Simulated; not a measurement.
A run for the program: R-RI-MP2/aug-cc-pV(T+d)Z on C2H2 (SMILES C#C) with ghost functions, monomers drawn apart or pushed together. Files ending in .json are basis or fitting sets from the Basis Set Exchange.

Input:
```yaml
crystal:
  periodic: [false, false, false]
  atoms:
    - {symbol: C, position_ang: [-0.14618371, -0.07036537, 0.10699176]}
    - {symbol: C, position_ang: [-1.21301724, -0.45623640, 0.49119218]}
    - {symbol: H, position_ang: [0.79929858, 0.27475184, -0.23652687]}
    - {symbol: H, position_ang: [-2.16260394, -0.79545715, 0.82920939]}
basis:
  gaussian:
    orbitals: aug-cc-pV_T+d_Z.json
    fitting: {mean_field: def2-universal-JKFIT, correlation: aug-cc-pVTZ-RIFIT.json}
    ghost_atoms:
      - {symbol: O, position_ang: [1.20559707, -0.82584985, 5.00132273]}
      - {symbol: Si, position_ang: [1.01978015, 0.55328503, 5.88515734]}
      - {symbol: H, position_ang: [0.87644484, -0.80836685, 4.09429191]}
      - {symbol: H, position_ang: [1.73035281, 1.70408648, 5.27139463]}
      - {symbol: H, position_ang: [1.59281803, 0.27240523, 7.21731708]}
      - {symbol: H, position_ang: [-0.40966714, 0.93026754, 6.02856881]}
magnetization: {spin_polarized: false}
correlation: {method: mp2, electrons: outside_noble_gas}
scf: {lower_state_search: off}
```

The head of its log:

```
WARN dft: RAYON_NUM_THREADS=1 ignored (pool sized by the plan → 1); use --threads N
Functional definition: HF
these checks for a lower state are left out or cut short: stability, starts, cluster_reference, orbital_swaps, neighbouring_geometries, increment
integrals: 0.34 GiB planned
463 factors; integrals over basis functions are off by at most 1.1e0 eV
mean field: 0.59 GiB planned
mean field evaluation 1: about -2089.5649 eV, gradient 2.5e1 eV
mean field evaluation 2: about -2091.0211 eV, gradient 8.4e0 eV
mean field evaluation 4: about -2091.2100 eV, gradient 1.1e-1 eV
mean field evaluation 8: about -2091.2100 eV, gradient 2.2e-6 eV
mean field -2091.21004381 eV, -76.8505516368 hartree, gradient 2.2e-6 eV, S^2 0.000000; 0 other end points of the search recorded, 0 dependent functions left out
2 core orbitals not correlated
741 factors; their error is unknown
reference -2091.21004381 eV, -76.8505516368 hartree; 5, 5 occupied and 324, 324 virtual orbitals, 741 factors
```

Q: Give the final energy of this run.

A: -77.1636 hartree.
